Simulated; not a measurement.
Input:

Input:
```yaml
crystal:
  periodic: [false, false, false]
  atoms:
    - {symbol: O, position_ang: [-0.01015087, 1.07558797, -0.21689088]}
    - {symbol: O, position_ang: [0.00927284, 0.00110539, 0.42846783]}
    - {symbol: O, position_ang: [0.00087803, -1.07669336, -0.21157695]}
basis:
  gaussian:
    orbitals: def2-TZVP
magnetization: {spin_polarized: false}
correlation: {method: mp2, electrons: outside_noble_gas}
relax: {f_tol: 0.003, max_steps: 100}
```

**Question.** What final total energy does it print?

**Answer.** -225.12747 Eh (MP2/def2-TZVP). The basis has 93 functions.
